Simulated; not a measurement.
CH2ClFO, SMILES `OC(F)Cl`. Total charge 0; spin multiplicity 1.

```xyz
6

O    -0.908   -0.140    0.651
C     0.026    0.235   -0.244
F     0.074   -0.617   -1.299
Cl    1.674    0.278    0.463
H    -0.661   -0.992    1.031
H    -0.205    1.236   -0.602
```

Q: What are the harmonic wavenumbers in cm⁻¹ at PBE0-D4/def2-TZVP (finite differences of forces, unscaled)? (Estimate.)

A: The calculation gave: 314, 381, 458, 595, 741, 1051, 1181, 1272, 1343, 1422, 3161, 3812.

Q: Is this a minimum?

A: Yes, all 12 modes are real.

Q: Give the ideal-gas thermochemistry at 298.15 K and 1 bar (rigid rotor, harmonic oscillator; point group C1, symmetry number 1).

A: Zero-point energy 94.1 kJ/mol; H(298) − E = 107.5 kJ/mol; entropy 286.0 J/(mol·K), of which translation 164.2, rotation 104.9, vibration 17.0; G(298) − E = 22.2 kJ/mol.

Q: And at 400, 500, 600, 800 and 1000 K?

A: 
```tsv
T (K)	H − E (kJ/mol)	S (J/mol/K)	G − E (kJ/mol)
400	114.6	306.3	-8.0
500	122.5	324.0	-39.5
600	131.3	340.0	-72.7
800	150.5	367.6	-143.6
1000	171.4	390.9	-219.5
```

Wall times of runs on this molecule (6 atoms): PBE0-D4/def2-TZVP relaxation, 13 s; PBE0-D4/def2-TZVP vibrational analysis, 47 s. They ran on 2 threads of Arm Neoverse V2. The hosts were shared with other jobs. The program was a development build.
